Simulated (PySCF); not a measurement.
Isomers of [C3H8N]+ (charge +1), mass 58.066 u with the commonest isotopes. The calculation used PBE0-D3(BJ)/def2-SVP geometry optimisation, gas phase (PySCF). One conformer each, none proved a minimum here; rigid rotors.

**Question.** Order these by out-of-plane moment Σ m c² = (Ia + Ib − Ic)/2, smallest first.
A. `C=[N+](C)C`
B. `[CH2:1]=[CH:2][CH2:3][NH3+:4]` (charge +1) with C1–C2–C3–N4 -113°
C. `C1C[NH2+]C1`

**Answer.** A (3.23 u·Å²), C (6.42 u·Å²), B (10.81 u·Å²).

**Question.** Order these by rotational constant C, largest first.
A. `C=[N+](C)C`
B. `[NH3+]C1CC1`
C. `C1C[NH2+]C1`
D. `[CH2:1]=[CH:2][CH2:3][NH3+:4]` (charge +1) with C1–C2–C3–N4 -113°

**Answer.** C (6224 MHz), B (5516 MHz), A (4942 MHz), D (4070 MHz).

**Question.** Order these by radius of gyration √(Σ m r²/M), smallest first.
A. `C1C[NH2+]C1`
B. `[CH2:1]=[CH:2][CH2:3][NH3+:4]` (charge +1) with C1–C2–C3–N4 -113°
C. `[NH3+]C1CC1`
D. `C=[N+](C)C`

**Answer.** A (1.228 Å), C (1.328 Å), D (1.348 Å), B (1.525 Å).

```json
{"SMILES": "C=CC[NH3+]", "point group": "C1", "Ia (u·Å²)": "23.61", "Ib (u·Å²)": "122.17", "Ic (u·Å²)": "124.16", "κ": "-0.99", "μa (D)": "5.45", "μb (D)": "1.20", "μc (D)": "0.57"}
{"SMILES": "[NH3+]C1CC1", "point group": "Cs", "Ia (u·Å²)": "32.23", "Ib (u·Å²)": "80.97", "Ic (u·Å²)": "91.61", "κ": "-0.86", "μa (D)": "4.93", "μb (D)": "0.00", "μc (D)": "0.62"}
{"SMILES": "C=[N+](C)C", "point group": "C2v", "Ia (u·Å²)": "51.63", "Ib (u·Å²)": "57.09", "Ic (u·Å²)": "102.27", "κ": "0.61", "μa (D)": "0.00", "μb (D)": "0.92", "μc (D)": "0.00"}
{"SMILES": "C1C[NH2+]C1", "point group": "Cs", "Ia (u·Å²)": "45.54", "Ib (u·Å²)": "48.51", "Ic (u·Å²)": "81.20", "κ": "0.72", "μa (D)": "2.73", "μb (D)": "0.00", "μc (D)": "0.12"}
```

Time and hardware: 4 timed runs behind this (PBE0-D3(BJ)/def2-SVP geometry optimisation; inputs of 12 atoms) took 12 to 28 s of wall time each, on one thread of Arm Neoverse V1 (where recorded). Some hosts were shared with other jobs.
